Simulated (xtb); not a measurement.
# C4H2N2 (fumaronitrile) at GFN-FF

Aim: the energy change on altering one bond length of C4H2N2 (fumaronitrile) at GFN-FF, from 2 runs. 

Program for the calculation: xtb 6.7.1.

11 further runs of the same task are left out: 11 set aside as unsound or not needed.

### Step 1. The molecule

C4H2N2 has 8 atoms, charge 0, and is taken as a singlet. As SMILES, `N#C/C=C/C#N`. Geometry: relaxed at PBE0-D4/def2-TZVP.

Bond lengths: N1–C2 1.152 Å, C2–C3 1.418 Å, C3–C4 1.337 Å, C4–C5 1.418 Å, C5–N6 1.152 Å, C3–H7 1.085 Å, C4–H8 1.085 Å. Angles: N1–C2–C3 178.8°, C2–C3–C4 122.0°, C3–C4–C5 121.9°, C4–C5–N6 178.8°, C2–C3–H7 116.9°, C4–C3–H7 121.2°, C3–C4–H8 121.2°, C5–C4–H8 116.9°.

### Step 2. Energy and forces at GFN-FF

File coord:

```
$coord
      2.351424011394     -4.657381212230      2.132726006991  n
      1.802571955758     -2.710207413416      1.329819171160  c
      1.178319827749     -0.296649207044      0.345952161635  c
     -1.178395416794      0.296592515260     -0.345989956158  c
     -1.802609750281      2.710207413416     -1.329781376638  c
     -2.351235038782      4.657419006753     -2.132726006991  n
      2.706938187220      1.058038759917      0.177634255715  h
     -2.707032673526     -1.058038759917     -0.177615358454  h
$end
```

On the command line:

```sh
$ xtb coord -c 0 --grad --gff > run.log 2> xtb.err
```

Log:

```text
* xtb version 6.7.1
   ID    Z sym.   atoms
    1    7 n      1, 6
    2    6 c      2-5
    3    1 h      7, 8

           -------------------------------------------------
          |                Calculation Setup                |
           -------------------------------------------------

          program call               : xtb coord -c 0 --grad --gff
          coordinate file            : coord
          omp threads                :                     1

          ==================== Thresholds ====================
          CN  :   150.00000
          rep :   500.00000
          disp:  2500.00000
          HB1 :   250.00000
          HB2 :   450.00000

          Pauling EN used:
          Z : 1  EN :  2.20
          Z : 6  EN :  2.55
          Z : 7  EN :  3.04
          electric field strengths (au): 0.000

           -------------------------------------------------
          |           Force Field Initialization            |
           -------------------------------------------------

          distances ...
          ----------------------------------------
          generating topology and atomic info file ...
          pair mat ...
          computing topology distances matrix with Floyd-Warshall algo ...
          making topology EEQ charges ...
          #fragments for EEQ constrain: 1
          ----------------------------------------
          generating topology and atomic info file ...
          pair mat ...
          computing topology distances matrix with Floyd-Warshall algo ...
          making topology EEQ charges ...
          #fragments for EEQ constrain: 1
          rings ...
          # BATM   24
          # H in HB   2

  atom   neighbors  erfCN metchar sp-hybrid imet pi  qest     coordinates
    1  n       1    0.98   0.00         1    0    1  -0.214    2.351424   -4.657381    2.132726
    2  c       2    1.94   0.00         1    0    1   0.105    1.802572   -2.710207    1.329819
    3  c       3    2.80   0.00         2    0    1   0.005    1.178320   -0.296649    0.345952
    4  c       3    2.80   0.00         2    0    1   0.005   -1.178395    0.296593   -0.345990
    5  c       2    1.94   0.00         1    0    1   0.105   -1.802610    2.710207   -1.329781
    6  n       1    0.98   0.00         1    0    1  -0.214   -2.351235    4.657419   -2.132726
    7  h       1    0.97   0.00         0    0    0   0.103    2.706938    1.058039    0.177634
    8  h       1    0.97   0.00         0    0    0   0.103   -2.707033   -1.058039   -0.177615

          #atoms :   8
          #bonds :   7
          #angl  :   8
          #tors  :   6
          #nmol  :   1
          #optfrag :   1
           -------------------------------------------------
          |                   G F N - F F                   |
          |          A general generic force-field          |
          |                  Version 1.0.3                  |
           -------------------------------------------------
          Number of HB bonds (bound hydrogen)     48
          Number of HB bonds (unbound hydrogen)   24
          Number of XB bonds                      0

 E+G (total)                   0 d,  0 h,  0 min,  0.000 sec
 distance/D3 list               ...        0 min,  0.000 sec (  0.860%)
 non bonded repulsion           ...        0 min,  0.000 sec ( 16.072%)
 dCN                            ...        0 min,  0.000 sec (  2.849%)
 EEQ energy and q               ...        0 min,  0.000 sec (  8.442%)
 D3                             ...        0 min,  0.000 sec ( 14.070%)
 EEQ gradient                   ...        0 min,  0.000 sec (  2.718%)
 bonds                          ...        0 min,  0.000 sec (  8.074%)
 bend and torsion               ...        0 min,  0.000 sec ( 12.393%)
 bonded ATM                     ...        0 min,  0.000 sec (  5.286%)
 HB/XB (incl list setup)        ...        0 min,  0.000 sec ( 23.555%)

         :::::::::::::::::::::::::::::::::::::::::::::::::::::
         ::                     SUMMARY                     ::
         :::::::::::::::::::::::::::::::::::::::::::::::::::::
         :: total energy              -1.941968226549 Eh    ::
         :: gradient norm              0.074527188110 Eh/a0 ::
         ::.................................................::
         :: bond energy               -2.013979428192 Eh    ::
         :: angle energy               0.000337741706 Eh    ::
         :: torsion energy             0.000000000038 Eh    ::
         :: repulsion energy           0.117431984468 Eh    ::
         :: electrostat energy        -0.043584428226 Eh    ::
         :: dispersion energy         -0.003459673348 Eh    ::
         :: HB energy                 -0.000006590391 Eh    ::
         :: XB energy                  0.000000000000 Eh    ::
         :: bonded atm energy          0.001292167395 Eh    ::
         :: external energy            0.000000000000 Eh    ::
         :: add. restraining           0.000000000000 Eh    ::
         :: total charge               0.000000000000 e     ::
         :::::::::::::::::::::::::::::::::::::::::::::::::::::

           -------------------------------------------------
          |                Property Printout                |
           -------------------------------------------------

molecular dipole:
                 x           y           z       tot (Debye)
 q only:       -0.000      -0.000       0.000       0.000

           -------------------------------------------------
          | TOTAL ENERGY               -1.941968226549 Eh   |
          | GRADIENT NORM               0.074527188110 Eh/α |
           -------------------------------------------------
########################################################################
[WARNING] Runtime exception occurred
-1- gfnff_setup: Could not read topology file.
########################################################################

------------------------------------------------------------------------
------------------------------------------------------------------------
 total:
 * wall-time:     0 d,  0 h,  0 min,  0.002 sec
 *  cpu-time:     0 d,  0 h,  0 min,  0.002 sec
 * ratio c/w:     0.999 speedup
 SCF:
 * wall-time:     0 d,  0 h,  0 min,  0.000 sec
 *  cpu-time:     0 d,  0 h,  0 min,  0.000 sec
 * ratio c/w:     0.998 speedup
```

Standard error:

```text
normal termination of xtb
```

It took 0.021 s on 1 thread of Intel Xeon 6975P-C (Granite Rapids), shared host.

### Step 3. The distorted shape, same level

File detailed.inp:

```
$chrg 0
$spin 0
$end
```

File coord:

```
$coord angs
     1.2878570    -2.6191040     1.1923090  N
     0.9974170    -1.5887040     0.7674290  C
     0.6670770    -0.3115040     0.2467890  C
    -0.5800430     0.0024260    -0.1193710  C
    -0.9103630     1.2796560    -0.6399710  C
    -1.2442200     2.4646000    -1.1285900  N
     1.4759870     0.4053660     0.1577190  H
    -1.3889630    -0.7144140    -0.0302710  H
$end
```

On the command line:

```sh
$ xtb coord --gff --grad --input detailed.inp --parallel 1 | tee xtb.out
```

Log:

```text
* xtb version 6.7.1
   ID    Z sym.   atoms
    1    7 N      1, 6
    2    6 C      2-5
    3    1 H      7, 8

           -------------------------------------------------
          |                Calculation Setup                |
           -------------------------------------------------

          program call               : xtb coord --gff --grad --input detailed.inp --parallel 1
          coordinate file            : coord
          omp threads                :                     1

          ==================== Thresholds ====================
          CN  :   150.00000
          rep :   500.00000
          disp:  2500.00000
          HB1 :   250.00000
          HB2 :   450.00000

          Pauling EN used:
          Z : 1  EN :  2.20
          Z : 6  EN :  2.55
          Z : 7  EN :  3.04
          electric field strengths (au): 0.000

           -------------------------------------------------
          |           Force Field Initialization            |
           -------------------------------------------------

          distances ...
          ----------------------------------------
          generating topology and atomic info file ...
          pair mat ...
          computing topology distances matrix with Floyd-Warshall algo ...
          making topology EEQ charges ...
          #fragments for EEQ constrain: 1
          ----------------------------------------
          generating topology and atomic info file ...
          pair mat ...
          computing topology distances matrix with Floyd-Warshall algo ...
          making topology EEQ charges ...
          #fragments for EEQ constrain: 1
          rings ...
          # BATM   24
          # H in HB   2

  atom   neighbors  erfCN metchar sp-hybrid imet pi  qest     coordinates
    1  N       1    0.98   0.00         1    0    1  -0.214    2.433697   -4.949389    2.253137
    2  C       2    1.94   0.00         1    0    1   0.105    1.884845   -3.002215    1.450231
    3  C       3    2.80   0.00         2    0    1   0.005    1.260593   -0.588657    0.466364
    4  C       3    2.80   0.00         2    0    1   0.005   -1.096122    0.004584   -0.225578
    5  C       2    1.94   0.00         1    0    1   0.105   -1.720337    2.418199   -1.209370
    6  N       1    0.98   0.00         1    0    1  -0.214   -2.351235    4.657419   -2.132726
    7  H       1    0.97   0.00         0    0    0   0.103    2.789211    0.766031    0.298046
    8  H       1    0.97   0.00         0    0    0   0.103   -2.624760   -1.350047   -0.057204

          #atoms :   8
          #bonds :   7
          #angl  :   8
          #tors  :   6
          #nmol  :   1
          #optfrag :   1
           -------------------------------------------------
          |                   G F N - F F                   |
          |          A general generic force-field          |
          |                  Version 1.0.3                  |
           -------------------------------------------------
          Number of HB bonds (bound hydrogen)     48
          Number of HB bonds (unbound hydrogen)   24
          Number of XB bonds                      0

 E+G (total)                   0 d,  0 h,  0 min,  0.000 sec
 distance/D3 list               ...        0 min,  0.000 sec (  0.859%)
 non bonded repulsion           ...        0 min,  0.000 sec ( 14.201%)
 dCN                            ...        0 min,  0.000 sec ( 10.016%)
 EEQ energy and q               ...        0 min,  0.000 sec (  7.997%)
 D3                             ...        0 min,  0.000 sec ( 11.342%)
 EEQ gradient                   ...        0 min,  0.000 sec (  2.705%)
 bonds                          ...        0 min,  0.000 sec (  7.027%)
 bend and torsion               ...        0 min,  0.000 sec ( 12.100%)
 bonded ATM                     ...        0 min,  0.000 sec (  5.371%)
 HB/XB (incl list setup)        ...        0 min,  0.000 sec ( 22.708%)

         :::::::::::::::::::::::::::::::::::::::::::::::::::::
         ::                     SUMMARY                     ::
         :::::::::::::::::::::::::::::::::::::::::::::::::::::
         :: total energy              -1.900224694928 Eh    ::
         :: gradient norm              0.323919388826 Eh/a0 ::
         ::.................................................::
         :: bond energy               -1.948773808563 Eh    ::
         :: angle energy               0.000335190741 Eh    ::
         :: torsion energy             0.000000000038 Eh    ::
         :: repulsion energy           0.091811389032 Eh    ::
         :: electrostat energy        -0.041224311895 Eh    ::
         :: dispersion energy         -0.003419214424 Eh    ::
         :: HB energy                 -0.000005493944 Eh    ::
         :: XB energy                  0.000000000000 Eh    ::
         :: bonded atm energy          0.001051554087 Eh    ::
         :: external energy            0.000000000000 Eh    ::
         :: add. restraining           0.000000000000 Eh    ::
         :: total charge               0.000000000000 e     ::
         :::::::::::::::::::::::::::::::::::::::::::::::::::::

           -------------------------------------------------
          |                Property Printout                |
           -------------------------------------------------

molecular dipole:
                 x           y           z       tot (Debye)
 q only:       -0.010       0.012      -0.006       0.041

           -------------------------------------------------
          | TOTAL ENERGY               -1.900224694928 Eh   |
          | GRADIENT NORM               0.323919388826 Eh/α |
           -------------------------------------------------
########################################################################
[WARNING] Runtime exception occurred
-1- gfnff_setup: Could not read topology file.
########################################################################

------------------------------------------------------------------------
------------------------------------------------------------------------
 total:
 * wall-time:     0 d,  0 h,  0 min,  0.002 sec
 *  cpu-time:     0 d,  0 h,  0 min,  0.002 sec
 * ratio c/w:     0.999 speedup
 SCF:
 * wall-time:     0 d,  0 h,  0 min,  0.000 sec
 *  cpu-time:     0 d,  0 h,  0 min,  0.000 sec
 * ratio c/w:     1.000 speedup
```

Standard error:

```text
normal termination of xtb
```

Run time: 0.021 s. Hardware: 1 thread of Intel Xeon 6975P-C (Granite Rapids), shared host.

### Step 4. Summary of results

Level: GFN-FF.

```
                                                         quantity         value
                      first shape: steric energy (arbitrary zero)   -1.94197 Eh
                 first shape: dipole moment (from atomic charges)        0.00 D
                                   first shape: dispersion energy  -9.08 kJ/mol
                            first shape: largest force on an atom    2.191 eV/Å
                  distorted shape: steric energy (arbitrary zero)   -1.90022 Eh
             distorted shape: dipole moment (from atomic charges)        0.04 D
                               distorted shape: dispersion energy  -8.98 kJ/mol
                        distorted shape: largest force on an atom   12.235 eV/Å
energy change with the C5–N6 bond stretched from 1.152 to 1.325 Å      1.136 eV
```

In words: With the C5–N6 bond stretched from 1.152 to 1.325 Å the energy rises by 1.14 eV (110 kJ/mol). The first shape isn't relaxed at this level, so the change isn't measured from a minimum. The largest force (first shape) is 2.19 eV/Å: the shape isn't a stationary point for this species at this level.
